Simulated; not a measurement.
Geometry (Å), basis cc-pVTZ-DK:
```xyz
3

O      0.02021     1.01983     0.03652
H     -0.91858     1.34752     0.03196
Cl     0.04452    -0.55919    -0.01907
```

Output of a run of the program:

```
Functional definition: HF
integrals: 0.08 GiB planned
465 factors; integrals over basis functions are off by at most 1.1e-3 eV
mean field: 0.13 GiB planned
mean field evaluation 1: about -14582.1244 eV, gradient 3.1e1 eV
mean field evaluation 2: about -14582.1298 eV, gradient 3.1e1 eV
mean field evaluation 4: about -14585.2640 eV, gradient 2.4e0 eV
mean field evaluation 8: about -14585.3131 eV, gradient 7.1e-2 eV
mean field evaluation 16: about -14582.1275 eV, gradient 3.1e1 eV
mean field evaluation 32: about -14585.3134 eV, gradient 5.7e-3 eV
mean field evaluation 64: about -14584.9089 eV, gradient 3.3e0 eV
mean field evaluation 96: about -14584.5883 eV, gradient 8.6e0 eV
mean field evaluation 128: about -14580.1596 eV, gradient 2.0e0 eV
mean field evaluation 160: about -14570.6493 eV, gradient 4.7e1 eV
mean field evaluation 192: about -14585.3094 eV, gradient 1.5e-1 eV
mean field evaluation 224: about -14580.1086 eV, gradient 1.1e-3 eV
mean field -14585.31340157 eV, -536.0003812272 hartree, gradient 2.4e-6 eV, S^2 0.775632; 10 other end points of the search recorded, 0 dependent functions left out
determinant -14585.31340157 eV, -536.0003812272 hartree, with singles and doubles -14597.19626511 eV, -536.4370684076 hartree
determinant -14584.62135010 eV, -535.9749488047 hartree, with singles and doubles -14596.21206871 eV, -536.4008998571 hartree
6 core orbitals not correlated
reference -14585.31340157 eV, -536.0003812272 hartree; 7, 6 occupied and 65, 66 virtual orbitals, 465 factors
second order -11.35396833 eV of doubles, -0.00000000 eV of singles
coupled cluster: 0.24 GiB planned
cycle   1  -11.81725285 eV  change   -8.8e-1 eV  update   1.6e-2
cycle   2  -11.84429599 eV  change   -2.7e-2 eV  update   3.3e-3
cycle   3  -11.84263224 eV  change    1.7e-3 eV  update   1.6e-3
cycle   4  -11.84290089 eV  change   -2.7e-4 eV  update   7.1e-4
cycle   5  -11.84309580 eV  change   -1.9e-4 eV  update   4.3e-4
cycle   6  -11.84294959 eV  change    1.5e-4 eV  update   1.9e-4
cycle   7  -11.84306833 eV  change   -1.2e-4 eV  update   7.3e-5
cycle   8  -11.84303530 eV  change    3.3e-5 eV  update   2.5e-5
cycle   9  -11.84302911 eV  change    6.2e-6 eV  update   1.0e-5
perturbative correction -0.51512911 eV, -0.0189306458 hartree
Total energy: -14597.67155980 eV, -536.4545351654 hartree
Relativity: scalar
```

### Question
Write an input that produces this run.

### Answer
This is not unique; one that fits is 
Input:
```yaml
crystal:
  periodic: [false, false, false]
  atoms:
    - {symbol: O, position_ang: [0.02020823, 1.01983024, 0.03651820]}
    - {symbol: H, position_ang: [-0.91858206, 1.34752059, 0.03195986]}
    - {symbol: Cl, position_ang: [0.04452448, -0.55918603, -0.01906502]}
basis:
  gaussian:
    orbitals: cc-pVTZ-DK
total_charge: 1
magnetization: {spin_polarized: true, initial_magnetization: 1}
correlation: {method: ccsd_t, electrons: outside_noble_gas}
```
